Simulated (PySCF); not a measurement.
**Assigning NMR signals**

Geometry:
```json
{"atom": "C1", "x (Å)": "-0.189", "y (Å)": "0.495", "z (Å)": "-1.349"}
{"atom": "C2", "x (Å)": "-0.097", "y (Å)": "-0.045", "z (Å)": "0.084"}
{"atom": "C3", "x (Å)": "0.783", "y (Å)": "-1.293", "z (Å)": "0.111"}
{"atom": "C4", "x (Å)": "0.494", "y (Å)": "1.025", "z (Å)": "1.001"}
{"atom": "N5", "x (Å)": "-1.403", "y (Å)": "-0.416", "z (Å)": "0.625"}
{"atom": "H6", "x (Å)": "0.800", "y (Å)": "0.768", "z (Å)": "-1.752"}
{"atom": "H7", "x (Å)": "-0.827", "y (Å)": "1.393", "z (Å)": "-1.386"}
{"atom": "H8", "x (Å)": "-0.629", "y (Å)": "-0.260", "z (Å)": "-2.022"}
{"atom": "H9", "x (Å)": "0.839", "y (Å)": "-1.697", "z (Å)": "1.132"}
{"atom": "H10", "x (Å)": "1.803", "y (Å)": "-1.071", "z (Å)": "-0.239"}
{"atom": "H11", "x (Å)": "0.369", "y (Å)": "-2.079", "z (Å)": "-0.543"}
{"atom": "H12", "x (Å)": "0.563", "y (Å)": "0.647", "z (Å)": "2.031"}
{"atom": "H13", "x (Å)": "-0.142", "y (Å)": "1.926", "z (Å)": "1.011"}
{"atom": "H14", "x (Å)": "1.497", "y (Å)": "1.329", "z (Å)": "0.665"}
{"atom": "H15", "x (Å)": "-2.024", "y (Å)": "0.392", "z (Å)": "0.607"}
{"atom": "H16", "x (Å)": "-1.837", "y (Å)": "-1.116", "z (Å)": "0.025"}
```

[PySCF 2.14: shieldings: GIAO PBE0/pcSseg-1; coordinates at the PBE0-D3(BJ)/def2-SVP level; B3LYP/pcJ-1 coupling constants (spin–dipole term only in couplings to heteroatoms); no relativistic terms; averaged over atoms made equivalent by symmetry, fast rotation or ring inversion; in vacuum; one computed conformer]

δ = σ(ref) − σ, references computed at the same level: TMS for ¹³C and ¹H.

Q: Assign these signals to the numbered atoms. ¹³C{¹H} NMR (computed): δ 46.3, 34.1.

A: 
| δ (ppm) | atoms | environment | reason |
| --- | --- | --- | --- |
| 46.3 | C2 | fully substituted sp3 carbon bonded to N | the inductive effect lowers its shielding |
| 34.1 | C1/C3/C4 | methyl carbon | saturated and bonded to C and H only |

Q: Assign these signals to the numbered atoms. ¹H NMR (400 MHz, computed): δ 1.07 (s, 9H), 0.25 (br s, 2H).

A: 
```tsv
δ (ppm)	atoms	environment	reason
1.07	H6/H7/H8/H9/H10/H11/H12/H13/H14	hydrogen on a methyl carbon	–
0.25	H15/H16	hydrogen on an amine nitrogen	labile proton, position sensitive to the medium
```

The OH or NH signal is concentration- and solvent-dependent in practice; the value given is the gas-phase one. Shifts are as computed. Against solution values, carbons near 30 ppm lie about +2 ppm off and those near 130 ppm about +5 ppm. Of 1211 compounds with measured shifts, 218 miss one by over three times the rms of a fit or turn the order of signals round; such compounds aren't used in these exercises.

Wall times with 16 atoms in the input: PBE0/pcSseg-1 NMR shielding, 12 s; B3LYP/pcJ-1 indirect spin-spin coupling, 38 s. They ran on one thread (processor not recorded). Each time covers all that its run computed.
